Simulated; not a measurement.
System: rock-salt SrTe. Method: G0W0@PBE+SOC (plane waves, hard PAW, contour deformation, complete-basis limit, spin–orbit shift from PBE).

Settings: largest k mesh 8×8×8 (not extrapolated in the mesh).

The cell has the measured lattice: a = b = c = 6.640 Å, α = β = γ = 90.00°.

Task: Estimate the band gap that the calculation returns.

Result: 
- band gap: 2.69 eV

Note: spin–orbit coupling enters as the shift of the gap found with a semilocal functional; cell and atoms aren't relaxed at this level.

Computed values are for the static lattice.
